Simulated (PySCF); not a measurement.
Compound: C4H8O.
Numbering: `[CH3:1]/[CH:2]=[CH:3]/[O:4][CH3:5]` (hydrogens: H6, H7, H8 on C1; H9 on C2; H10 on C3; H11, H12, H13 on C5)

The same species was optimised twice, with GFN2-xTB and with PBE0-D3(BJ)/def2-SVP (PySCF), and the same property calculations (PySCF, gas phase) were run on both structures.

```
     coordinate  GFN2-xTB  PBE0-D3(BJ)/def2-SVP  change
      C2=C3 (Å)     1.325                 1.340  +0.015
      C3–O4 (Å)     1.360                 1.345  -0.015
      C2–H9 (Å)     1.080                 1.094  +0.014
      C1–H6 (Å)     1.087                 1.101  +0.014
     C3–H10 (Å)     1.082                 1.095  +0.013
      C1–H8 (Å)     1.090                 1.103  +0.013
      C1–H7 (Å)     1.090                 1.103  +0.013
     C5–H12 (Å)     1.095                 1.105  +0.010
     C5–H13 (Å)     1.095                 1.105  +0.010
     C5–H11 (Å)     1.089                 1.098  +0.009
      O4–C5 (Å)     1.406                 1.398  -0.008
      C1–C2 (Å)     1.494                 1.494   0.000
   C1–C2–H9 (°)     115.6                 117.1    +1.5
   C3–C2–H9 (°)     121.5                 120.0    -1.5
   C2–C1–H8 (°)     110.4                 111.7    +1.3
   C2–C1–H7 (°)     110.4                 111.7    +1.3
   H6–C1–H7 (°)     108.7                 107.5    -1.2
   H6–C1–H8 (°)     108.7                 107.5    -1.2
  O4–C5–H11 (°)     106.1                 107.1    +1.0
   H7–C1–H8 (°)     107.5                 106.6    -0.9
C2–C3–O4–C5 (°)         0                     0       0
```

Rotational constants: A = 16389, B = 2636, C = 2337 MHz (GFN2-xTB) against A = 16232, B = 2648, C = 2344 MHz (PBE0-D3(BJ)/def2-SVP). Point groups within 0.08 Å: Cs and Cs.

On the GFN2-xTB structure: lowest singlet, TDDFT (eV) 6.32 [CAM-B3LYP/def2-SVPD]; lowest triplet, Tamm–Dancoff (eV) 4.42 [CAM-B3LYP/def2-SVPD]; isotropic polarisability (au) 55.5 [CAM-B3LYP/def2-SVPD]; HOMO (eV) -7.74 [CAM-B3LYP/def2-SVPD]; LUMO (eV) 1.45 [CAM-B3LYP/def2-SVPD]; dipole (D) 1.14 [CAM-B3LYP/def2-SVPD]; HOMO (eV) -6.34 [PBE0/pcSseg-1]; LUMO (eV) 1.26 [PBE0/pcSseg-1]; dipole (D) 1.13 [PBE0/pcSseg-1]; GIAO shielding of C1 (ppm) 170.3 [PBE0/pcSseg-1]; GIAO shielding of C2 (ppm) 88.0 [PBE0/pcSseg-1]; GIAO shielding of C3 (ppm) 31.5 [PBE0/pcSseg-1]; GIAO shielding of O4 (ppm) 228.8 [PBE0/pcSseg-1]; GIAO shielding of C5 (ppm) 131.3 [PBE0/pcSseg-1].

Problem. What do these properties become on the PBE0-D3(BJ)/def2-SVP structure?

Solution. 
```
                                    property                level  on GFN2-xTB  on PBE0-D3(BJ)/def2-SVP  change
                  lowest singlet, TDDFT (eV)  CAM-B3LYP/def2-SVPD         6.32                     6.26   -0.06
           lowest triplet, Tamm–Dancoff (eV)  CAM-B3LYP/def2-SVPD         4.42                     4.29   -0.13
               isotropic polarisability (au)  CAM-B3LYP/def2-SVPD         55.5                     56.4    +0.9
                                   HOMO (eV)  CAM-B3LYP/def2-SVPD        -7.74                    -7.68   +0.06
                                   LUMO (eV)  CAM-B3LYP/def2-SVPD         1.45                     1.44   -0.01
                                  dipole (D)  CAM-B3LYP/def2-SVPD         1.14                     1.06   -0.08
energy, GFN2-xTB geometry as zero (kcal/mol)  CAM-B3LYP/def2-SVPD          0.0                     -0.4    -0.4
                                   HOMO (eV)        PBE0/pcSseg-1        -6.34                    -6.29   +0.05
                                   LUMO (eV)        PBE0/pcSseg-1         1.26                     1.17   -0.09
                                  dipole (D)        PBE0/pcSseg-1         1.13                     1.06   -0.07
energy, GFN2-xTB geometry as zero (kcal/mol)        PBE0/pcSseg-1          0.0                     -0.2    -0.2
                  GIAO shielding of C1 (ppm)        PBE0/pcSseg-1        170.3                    168.6    -1.7
                  GIAO shielding of C2 (ppm)        PBE0/pcSseg-1         88.0                     86.2    -1.8
                  GIAO shielding of C3 (ppm)        PBE0/pcSseg-1         31.5                     29.5    -2.0
                  GIAO shielding of O4 (ppm)        PBE0/pcSseg-1        228.8                    227.7    -1.1
                  GIAO shielding of C5 (ppm)        PBE0/pcSseg-1        131.3                    130.6    -0.7
```

The heavy atoms differ by 0.010 Å rms after alignment. Among all bonds C1–H6, C2=C3, C2–H9 and C3–O4 change most and about equally (-0.015 to +0.015 Å). Changes are differences of the printed values. Neither structure is proved a minimum here.

The values belong to the conformer `[CH3:1]/[CH:2]=[CH:3]/[O:4][CH3:5]`: C2–C3–O4–C5 0°.

Wall time of the runs with 13 atoms in the input: PBE0/pcSseg-1 NMR shielding (2 runs), 8.6 to 9 s each; TDDFT CAM-B3LYP/def2-SVPD (2 runs), 18 to 31 s each; PBE0-D3(BJ)/def2-SVP geometry optimisation, 33 s. They ran on one thread (processor not recorded). Each time covers all that its run computed.
